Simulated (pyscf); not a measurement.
Single points on ωB97X-D3(BJ)/def2-SVP structures (PySCF, gas phase).

`[F][C]([F])[O][Si]([F])([F])[F]` [doublet] + `[FH]` -> `[F][C]([F])([F])[O][Si]([F])([F])[F]` + `[H]` [doublet]
Surface: doublet. Broken: F–H. Formed: C–F. Give ΔE‡ and ΔE from ωB97M-D3(BJ)/def2-TZVP, relative to the separated reactants.

ΔE‡ = 195.5 kJ/mol, ΔE = +34.5 kJ/mol. Zero-point energy shifts the barrier by -10.5 kJ/mol. It is an atom transfer, with an imaginary mode of 1933i cm⁻¹. The same reactants have a lower exit, to O=C(F)–F + F–Si•(F)–F + HF (no saddle counted: cutting one bond, which may have a small barrier of its own, costs +136.2 kJ/mol at ωB97M-D3(BJ), against +195.5 kJ/mol here). One saddle was located; it need not be the lowest between these sides. The angle at the transferred F is 179°.
